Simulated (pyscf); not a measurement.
Thermochemistry of product channels of H₂N–Hf(Cl)(Cl)–Cl + H atom (H•) on the doublet surface, in eV, from ωB97M-D3(BJ)/def2-TZVP energies (ideal gas, 1 atm, RRHO with modes under 100 cm⁻¹ raised to 100, one conformer, R ln 2 for rigid chiral ones). PySCF, gas phase, ωB97X-D3(BJ)/def2-SVP geometries.

| products | ΔE | ΔH(298 K) | ΔG(900 K) | ΔG(1200 K) |
|---|---|---|---|---|
| ammonia (NH₃) + [Cl–Hf(Cl)–Cl]• | -0.31 | -0.08 | -0.19 | -0.16 |
| H₂N–HfH(Cl)–Cl + Cl atom (Cl•) | +1.78 | +1.88 | +1.84 | +1.84 |
| [H₂N–Hf(Cl)–Cl]• + hydrogen chloride (HCl) | +0.62 | +0.74 | +0.52 | +0.48 |
| amino radical (NH₂•) + Cl–HfH(Cl)–Cl | +1.27 | +1.28 | +1.07 | +1.04 |
| HN=Hf(Cl)–Cl + Cl atom (Cl•) + hydrogen (H₂) | +3.95 | +3.92 | +2.83 | +2.48 |

These are energies of the channels, which say nothing of barriers. Left out: orbital degeneracy and the spin-orbit lowering of Cl. Open-shell species with a d-block atom are single-reference here; other states, and whether the spin sits on metal or ligand, were not checked. Elements past Kr carry the def2 core potentials, without spin-orbit coupling.
